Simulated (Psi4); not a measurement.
# Nuclear repulsion and electron count by hand

System: H3N, charge -1, doublet, at the geometry of the source list (a state made from the parent by changing its charge; the spin is typed, not shown lowest) (a gas-phase anion, which may not be bound at this level). Level: Psi4 with PBE/STO-3G. Sums are taken with unrounded values, so a last digit can differ.

Coordinates (Å):

```
atom         x         y         z
----  --------  --------  --------
N1     0.00090  -0.00390   0.27590
H2    -0.58120  -0.74240  -0.10050
H3    -0.35390   0.87610  -0.07850
H4     0.93420  -0.12990  -0.09690
```

Problem. Work out the nuclear repulsion energy and the numbers of alpha and beta electrons.

Solution. In atomic units each pair adds Z_i Z_j / r_ij, with r in bohr (1 bohr = 0.529177 Å).
| pair | r (Å) | r (bohr) | Z_i Z_j | term (Eh) |
|---|---|---|---|---|
| N1-H2 | 1.0129 | 1.9140 | 7 | 3.6572 |
| N1-H3 | 1.0129 | 1.9140 | 7 | 3.6572 |
| N1-H4 | 1.0129 | 1.9140 | 7 | 3.6572 |
| H2-H3 | 1.6345 | 3.0888 | 1 | 0.3237 |
| H2-H4 | 1.6345 | 3.0888 | 1 | 0.3238 |
| H3-H4 | 1.6345 | 3.0887 | 1 | 0.3238 |
The sum is 11.9428 Eh; Psi4 gives 11.9428 Eh. The atomic numbers add up to 10, so at charge -1 there are 11 electrons; multiplicity 2 means 1 unpaired, so 6 alpha and 5 beta.
